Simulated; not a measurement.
**Nudged elastic band run: CHOS, charge +1**

The input (input.yaml):

```yaml
crystal:
  periodic: [false, false, false]
  atoms:
    - { symbol: C, position_ang: [0.191578, 0.202421, -0.063876] }
    - { symbol: O, position_ang: [-1.049882, 0.126214, -0.183395] }
    - { symbol: S, position_ang: [-0.05007, -1.318656, 0.563335] }
    - { symbol: H, position_ang: [0.908374, 0.990021, -0.316064] }
total_charge: 1
basis:
  gaussian: { orbitals: "6-31G*" }
hamiltonian:
  xc: pbe0
neb:
  order_check: false
  images: 9
  f_tol: 0.05
  max_iterations: 60
  final_atoms:
    - { symbol: C, position_ang: [-0.63472723, -0.04437541, -0.05877716] }
    - { symbol: O, position_ang: [-1.66237934, 0.32858124, -0.34594946] }
    - { symbol: S, position_ang: [0.81358268, -0.69824061, 0.40142339] }
    - { symbol: H, position_ang: [1.48352389, 0.41403478, 0.00330323] }
  initial_path:
    images:
      - { positions_ang: [[0.191578, 0.202421, -0.063876], [-1.049882, 0.126214, -0.183395], [-0.05007, -1.318656, 0.563335], [0.908374, 0.990021, -0.316064]] }
      - { positions_ang: [[0.09346801, 0.27121446, -0.10596277], [-1.10859481, 0.07036514, -0.16639865], [0.02118056, -1.21790723, 0.52865199], [0.99394624, 0.87632763, -0.25629057]] }
      - { positions_ang: [[-0.00464197, 0.34000792, -0.14804954], [-1.16730762, 0.01451628, -0.14940229], [0.09243111, -1.11715846, 0.49396898], [1.07951848, 0.76263427, -0.19651715]] }
      - { positions_ang: [[-0.10275196, 0.40880138, -0.1901363], [-1.22602043, -0.04133259, -0.13240594], [0.16368167, -1.01640969, 0.45928596], [1.16509072, 0.6489409, -0.13674372]] }
      - { positions_ang: [[-0.20086195, 0.47759484, -0.23222307], [-1.28473324, -0.09718145, -0.11540958], [0.23493223, -0.91566092, 0.42460295], [1.25066296, 0.53524753, -0.0769703]] }
      - { positions_ang: [[-0.29897194, 0.54638829, -0.27430984], [-1.34344605, -0.15303031, -0.09841323], [0.30618279, -0.81491215, 0.38991994], [1.3362352, 0.42155416, -0.01719687]] }
      - { positions_ang: [[-0.366123, 0.42823555, -0.2312033], [-1.40723271, -0.056708, -0.14792047], [0.40766277, -0.79157784, 0.39222063], [1.36569294, 0.42005029, -0.01309685]] }
      - { positions_ang: [[-0.43327406, 0.31008281, -0.18809677], [-1.47101936, 0.03961431, -0.19742772], [0.50914275, -0.76824353, 0.39452132], [1.39515067, 0.41854641, -0.00899683]] }
      - { positions_ang: [[-0.50042511, 0.19193007, -0.14499023], [-1.53480602, 0.13593662, -0.24693497], [0.61062272, -0.74490923, 0.39682201], [1.42460841, 0.41704254, -0.00489681]] }
      - { positions_ang: [[-0.56757617, 0.07377733, -0.10188369], [-1.59859268, 0.23225893, -0.29644222], [0.7121027, -0.72157492, 0.3991227], [1.45406615, 0.41553866, -0.00079679]] }
      - { positions_ang: [[-0.63472723, -0.04437541, -0.05877716], [-1.66237934, 0.32858124, -0.34594946], [0.81358268, -0.69824061, 0.40142339], [1.48352389, 0.41403478, 0.00330323]] }
```

Launched with:

```bash
$ dft run input.yaml --threads 1 --pin off --max-ram 2048MiB --backend cpu --events-out ev --progress --plain --runs-dir out
```

Output, in part (warnings, iteration lines, the closing report on the highest movable image, with atoms numbered from 0; the dipole of an ion depends on the origin):

```
NEB end point (image 0): max|allowed force component| = 5.700e-4 eV/Å (the criterion of neb.relax_end_points is 1.000e-2)
NEB end point (image 10): max|allowed force component| = 1.967e-2 eV/Å (the criterion of neb.relax_end_points is 1.000e-2)
NEB iter   1: max|band force component| = 1.575e1 eV/Å  barrier→ = 5.0803 eV  barrier← = 7.3941 eV  Δτ_max = 0.1932 Å  (287 SCF iters)
NEB iter   2: max|band force component| = 5.541e0 eV/Å  barrier→ = 3.8351 eV  barrier← = 6.1490 eV  Δτ_max = 0.2000 Å  (273 SCF iters)
NEB iter   3: max|band force component| = 6.032e0 eV/Å  barrier→ = 3.4305 eV  barrier← = 5.7444 eV  Δτ_max = 0.0995 Å  (279 SCF iters)
NEB iter   4: max|band force component| = 3.879e0 eV/Å  barrier→ = 2.9641 eV  barrier← = 5.2779 eV  Δτ_max = 0.0988 Å  (278 SCF iters)
NEB iter   5: max|band force component| = 1.474e0 eV/Å  barrier→ = 2.6684 eV  barrier← = 4.9822 eV  Δτ_max = 0.1905 Å  (274 SCF iters)
NEB iter   6: max|band force component| = 7.554e-1 eV/Å  barrier→ = 2.6582 eV  barrier← = 4.9721 eV  Δτ_max = 0.2000 Å  (283 SCF iters)
NEB iter   7: max|band force component| = 4.539e0 eV/Å  barrier→ = 3.0219 eV  barrier← = 5.3357 eV  Δτ_max = 0.1012 Å  (299 SCF iters)
NEB iter   8: max|band force component| = 1.738e0 eV/Å  barrier→ = 2.7309 eV  barrier← = 5.0448 eV  Δτ_max = 0.1903 Å  (279 SCF iters)
NEB iter   9: max|band force component| = 1.875e0 eV/Å  barrier→ = 2.6897 eV  barrier← = 5.0036 eV  Δτ_max = 0.1024 Å  (287 SCF iters)
NEB iter  10: max|band force component| = 1.745e0 eV/Å  barrier→ = 2.6432 eV  barrier← = 4.9570 eV  Δτ_max = 0.0977 Å  (282 SCF iters)
NEB iter  11: max|band force component| = 8.228e-1 eV/Å  barrier→ = 2.6560 eV  barrier← = 4.9699 eV  Δτ_max = 0.1849 Å  (268 SCF iters)
NEB iter  12: max|band force component| = 8.832e-1 eV/Å  barrier→ = 2.7411 eV  barrier← = 5.0549 eV  Δτ_max = 0.0986 Å  (281 SCF iters)
NEB iter  13: max|band force component| = 3.655e-1 eV/Å  barrier→ = 2.7008 eV  barrier← = 5.0147 eV  CI = image 2  Δτ_max = 0.0830 Å  (268 SCF iters)
NEB iter  14: max|band force component| = 1.291e-1 eV/Å  barrier→ = 2.6980 eV  barrier← = 5.0119 eV  CI = image 2  Δτ_max = 0.0320 Å  (255 SCF iters)
NEB iter  15: max|band force component| = 7.183e-2 eV/Å  barrier→ = 2.6982 eV  barrier← = 5.0121 eV  CI = image 2  Δτ_max = 0.0134 Å  (252 SCF iters)
NEB iter  16: max|band force component| = 5.352e-2 eV/Å  barrier→ = 2.6982 eV  barrier← = 5.0121 eV  CI = image 2  Δτ_max = 0.0039 Å  (241 SCF iters)
NEB iter  17: max|band force component| = 1.952e-2 eV/Å  barrier→ = 2.6982 eV  barrier← = 5.0121 eV  CI = image 2  Δτ_max = 0.0000 Å  (440 SCF iters)
Total energy: -13913.42024122 eV, -511.3087630099 hartree
Atom 0 at    -0.131849     0.692872    -0.318068 Å, force    -0.004444     0.002172    -0.003623 eV/Å
Atom 1 at    -1.091590    -0.000656    -0.136720 Å, force     0.001379     0.001237     0.001026 eV/Å
Atom 2 at     0.233230    -1.167566     0.537930 Å, force     0.001063    -0.002168     0.000392 eV/Å
Atom 3 at     0.990209     0.475349    -0.083142 Å, force     0.002002    -0.001240     0.002204 eV/Å
Dipole moment:     0.382413     0.306193    -0.085408 e Å
```

The forces met the threshold. The profile has 2 maxima (images 2, 7) with wells between them (image 5): this band takes more than one step, which may be the mechanism or a detour left from its start path. Neighbouring images differ by up to 2.3 eV, so the band resolves the path poorly. A vibrational analysis at the climbing image gives one clearly imaginary mode, 861i cm⁻¹: a first-order saddle point. The orbitals stay closed-shell, which can raise the energy where a bond breaks towards radicals; this wasn't checked here.

Final band (atoms are numbered from 1 in the order of the input):

```tsv
image	path coordinate (Å)	energy (eV)	C1–H4 (Å)	O2–S3 (Å)	S3–H4 (Å)
0	0.00	0.00	1.09	1.91	2.65
1	0.49	1.28	1.06	1.94	2.24
2	0.97	2.70	1.17	1.89	1.91
3	1.48	1.99	1.67	1.91	1.44
4	1.99	1.29	2.34	1.87	1.36
5	2.51	0.88	2.91	1.80	1.35
6	3.02	0.93	3.15	1.83	1.35
7	3.53	1.16	2.82	1.88	1.36
8	4.04	1.13	2.49	2.28	1.36
9	4.55	-1.16	2.18	2.62	1.37
10	5.06	-2.31	2.17	2.78	1.36
```

The run took 4.6 min on 1 thread of Arm Neoverse N1, on a shared host, peak memory 0.11 GiB.
